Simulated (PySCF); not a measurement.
Gas-phase reaction: (CH₃)₂SiF₂ + SiF₄ ⇌ 2 CH₃SiF₃

Computed with PySCF and rigid-rotor harmonic-oscillator thermochemistry at 1 bar. † marks an energy on the PBE0/def2-TZVP geometry and frequencies; other levels use their own. MP2 freezes the core. All species are closed-shell singlets. MP2 isn't extrapolated to the basis-set limit; its ΔH°(298 K) is -20.4 kJ in def2-SVP and -19.5 kJ in def2-TZVPP. The harmonic model lacks anharmonicity and excited electronic states, which grow with temperature; levels with a mode under 35 cm⁻¹ are left out. Internal rotation in (CH₃)₂SiF₂, CH₃SiF₃ is treated as a harmonic vibration of one conformer, which makes the entropy rough.

ΔH° and ΔS° at 298 K: BLYP/def2-TZVP† -25 kJ, 9 J/K; HF/def2-TZVP† -21 kJ, 9 J/K; MP2/def2-TZVPP† -20 kJ, 9 J/K; PBE0/def2-TZVP -23 kJ, 9 J/K; r2SCAN/def2-TZVP† -22 kJ, 9 J/K.

Task: With the heat capacities included, give log10 K (1 bar) at 600, 800, 1200, 1400, 2000 K from BLYP/def2-TZVP†, HF/def2-TZVP†, MP2/def2-TZVPP†, PBE0/def2-TZVP, r2SCAN/def2-TZVP†.

Result: 
```
T (K)  BLYP/def2-TZVP†  HF/def2-TZVP†  MP2/def2-TZVPP†  PBE0/def2-TZVP  r2SCAN/def2-TZVP†
-----  ---------------  -------------  ---------------  --------------  -----------------
600                2.6            2.2              2.1             2.5                2.4
800                2.1            1.8              1.7             1.9                1.9
1200               1.5            1.3              1.3             1.4                1.4
1400               1.4            1.2              1.2             1.3                1.3
2000               1.1            1.0              0.9             1.0                1.0
```
